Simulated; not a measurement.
Reaction: N2H4 (hydrazine, SMILES NN) → N2H3 (SMILES [NH]N, doublet) + H (doublet) (the H-N bond breaks)
Each species at its own B3LYP-D3(BJ)/def2-TZVP minimum.

Total energies in hartree. Open shells are spin-unrestricted; no spin-orbit coupling. Cores are frozen in correlated methods. No relativity. For partners of very few electrons the exact lower level stands in for a higher one.

| species | HF/cc-pVTZ | CCSD(T)/cc-pVTZ | HF/cc-pVQZ | CCSD(T)/cc-pVQZ | CCSD(T)/cc-pVDZ | CCSDT(Q)/cc-pVDZ |
|---|---|---|---|---|---|---|
| 1: N2H4 (hydrazine, SMILES NN) | -111.22421 | -111.69834 | -111.23352 | -111.73574 | -111.56962 | -111.57083 |
| 2: N2H3 (SMILES [NH]N, doublet) | -110.62093 | -111.05783 | -110.62999 | -111.09356 | -110.93737 | -110.93870 |
| 3: H (doublet) | -0.49981 | -0.49981 | -0.49995 | -0.49995 | -0.49928 | -0.49928 |

Q: Work out the bond dissociation energy (enthalpy at 298 K, B3LYP-D3(BJ) rigid-rotor harmonic-oscillator terms) in kcal/mol: take Hartree-Fock from cc-pVQZ, extrapolate the CCSD(T) correlation energy as X^-3 (X = 3, 4), and add CCSDT(Q) - CCSD(T) in cc-pVDZ. The further terms named in the bracket sum to -0.01154 hartree. 1 hartree = 627.51 kcal/mol.

A: 
Species 1: correlation (64·(-0.50222) - 27·(-0.47413))/37 = -0.52272; step -0.00121; E1 = -111.23352 + (-0.52272) + (-0.00121) = -111.75745
Species 2: correlation (64·(-0.46357) - 27·(-0.43690))/37 = -0.48303; step -0.00133; E2 = -110.62999 + (-0.48303) + (-0.00133) = -111.11435
Species 3: correlation (64·(0.00000) - 27·(0.00000))/37 = 0.00000; step +0.00000; E3 = -0.49995 + (0.00000) + (+0.00000) = -0.49995
-1·E1 +1·E2 +1·E3 -0.01154 = 0.13161 hartree = 82.6 kcal/mol. From measured enthalpies of formation at 298 K: 83.0 kcal/mol (Active Thermochemical Tables 1.112 (ions: stationary electron), as tabulated in the package chemicals). The calculations leave out spin-orbit terms. The composite differs from it by -0.4 kcal/mol; core, relativistic and spin-orbit terms are not in it.
